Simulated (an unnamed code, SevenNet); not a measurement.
For chalcopyrite ZnSnAs2, the machine-learned potential SevenNet-l3i5 (trained on PBE and PBE+U data) gives:

| Quantity | Value |
|---|---|
| lattice parameter a | 5.933 Å |
| lattice parameter c | 11.998 Å |

Q: What does HSE06 (PAW; the unnamed code) give for the same quantities?

A: 
- lattice constant a: 5.885 Å (decreases by 0.8 %)
- lattice parameter c: 11.789 Å (shrinks by 1.7 %)

Changes are worked out from the printed values.

Unless a cell is named, each level is at its own relaxed cell (SevenNet-l3i5 26.39, HSE06 25.52 Å³/atom).

The unnamed code's density-functional and Hartree–Fock values are scalar-relativistic unless marked +SOC, with PAW data made under PBE.
